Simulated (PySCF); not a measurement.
AlCl₃, charge +1, doublet, at a GFN2-xTB geometry (such geometries of metal compounds can be far from the true shape) (a state made from the parent by changing its charge; the spin is typed, not shown lowest). Base run: CAMB3LYP/pcseg-1 (PySCF).

Geometry (Å):
```xyz
4

Al     0.0065    -0.0070    -0.0181
Cl    -1.7236    -1.0671    -0.1956
Cl     0.0999     1.9104    -0.6988
Cl     1.6188    -0.8379     0.9083
```
Charge +1, spin multiplicity 2.
Orbitals are unrestricted.
All else is at PySCF's defaults.
Base energy -1622.79277 Eh.

The base run was repeated with changes; each row names its change, and settings that it needs were set with it.

| change | ΔE vs base (eV) | <S^2> | SCF cycles | outcome |
|---|---|---|---|---|
| base | 0.00 | 0.757 | 9 | converged |
| charge = 1; multiplicity = 6; reference = restricted open-shell | 14.70 | 8.750 | 16 | converged |
| charge = 2; multiplicity = 3 | - | - | 50 | not converged |
| charge = 0; multiplicity = 1 | -11.91 | 0.000 | 8 | converged |
| reference = restricted open-shell | (withheld) | 0.750 | 9 | converged |
| charge = 2; multiplicity = 1 | 18.66 | 0.000 | 9 | converged |
| charge = 1; multiplicity = 4 | - | - | 50 | not converged |
| charge = 3; multiplicity = 2 | - | - | 50 | not converged |
| charge = 1; multiplicity = 6 | 14.59 | 8.761 | 15 | converged |

### Question
Complete the blank.

### Answer

- reference = restricted open-shell, ΔE vs base (eV): 0.05

Open shells are given as the SCF converged; they aren't shown to be the lowest states, and a large step between rows can be another state.

All states are at the same geometry, so the differences are vertical. Another spin state of an ion may lie lower. Anions depend strongly on diffuse functions, and one that lies above the neutral species isn't bound at this level. A row whose <S^2> is well above S(S+1) is a mixture of spin states.
